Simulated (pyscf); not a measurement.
Four-centre exchange: `[CH3][B]([CH3])[CH3]` + `[H][H]` -> `[CH4]` + `[CH3][BH][CH3]`

Gas phase, singlet surface, charge 0. Bonds broken: C1–B2, H14–H15. Bonds formed: C1–H14, B2–H15. PySCF, gas phase, ωB97X-D3(BJ)/def2-SVP geometries.

Transition state (Å):

```xyz
15

C      1.0878     0.1018    -0.1092
B     -0.5862     0.7097    -0.1179
C     -1.5547    -0.4916    -0.5526
C     -0.8208     1.5552     1.2238
H      0.9312    -0.5790     0.7393
H      1.8834     0.8095     0.1709
H      1.4124    -0.5038    -0.9696
H     -1.2719    -0.9618    -1.5093
H     -2.5993    -0.1518    -0.6474
H     -1.5433    -1.2841     0.2167
H     -1.8208     2.0194     1.2369
H     -0.7633     0.8910     2.1045
H     -0.0810     2.3594     1.3730
H      0.3617     1.0553    -0.9077
H     -0.5610     1.5667    -1.1157
```

One imaginary mode, 1121i cm⁻¹; descent along it reached the two sides named.

| bond | change | reactant side (Å) | saddle | product side |
|---|---|---|---|---|
| C1–B2 | breaks | 1.581 | 1.781 | 3.3 |
| H14–H15 | breaks | 0.756 | 1.075 | 2.6 |
| C1–H14 | forms | 3.1 | 1.440 | 1.100 |
| B2–H15 | forms | 3.4 | 1.316 | 1.218 |

Electronic energies relative to the separated reactants (eV):

```json
[
 {"level": "ωB97X-D3(BJ)/def2-TZVP", "barrier": "1.10", "reaction energy": "-0.19", "reverse barrier": "1.30"},
 {"level": "PBE/def2-TZVP", "barrier": "0.83", "reaction energy": "-0.21", "reverse barrier": "1.03"},
 {"level": "r²SCAN/def2-TZVP", "barrier": "0.94", "reaction energy": "-0.18", "reverse barrier": "1.12"},
 {"level": "B3LYP-D3(BJ)/def2-TZVP", "barrier": "1.13", "reaction energy": "-0.22", "reverse barrier": "1.35"},
 {"level": "PBE0-D3(BJ)/def2-TZVP", "barrier": "0.87", "reaction energy": "-0.19", "reverse barrier": "1.06"},
 {"level": "M06-2X/def2-TZVP", "barrier": "1.12", "reaction energy": "-0.18", "reverse barrier": "1.29"},
 {"level": "ωB97M-D3(BJ)/def2-TZVP", "barrier": "1.07", "reaction energy": "-0.20", "reverse barrier": "1.27"},
 {"level": "HF/def2-TZVP", "barrier": "1.91", "reaction energy": "-0.44", "reverse barrier": "2.35"}
]
```

With ωB97M-D3(BJ)/def2-TZVP energies and thermal terms (ideal gas, 1 atm, RRHO with modes under 100 cm⁻¹ raised to 100, one conformer, R ln 2 for chiral ones without a mode under 150 cm⁻¹), in eV:

| T (K) | ΔH‡ | ΔG‡ | ΔH | ΔG |
|---|---|---|---|---|
| 298 | 1.22 | 1.67 | -0.06 | -0.10 |
| 600 | 1.16 | 2.14 | -0.12 | -0.11 |
| 900 | 1.13 | 2.64 | -0.17 | -0.09 |
| 1200 | 1.13 | 3.14 | -0.21 | -0.05 |

Trimethylborane was counted with symmetry number 1, though the molecule has a three-fold axis, and its structure kept a small imaginary mode (29i cm⁻¹). The symmetry number makes its entropy too high, so ΔG‡ and ΔG come out too high, increasingly so with temperature; the rise of ΔG towards 1200 K should not be relied on.

At the saddle there is also a short B–H contact that neither side keeps. One saddle was located; it need not be the lowest between these sides.
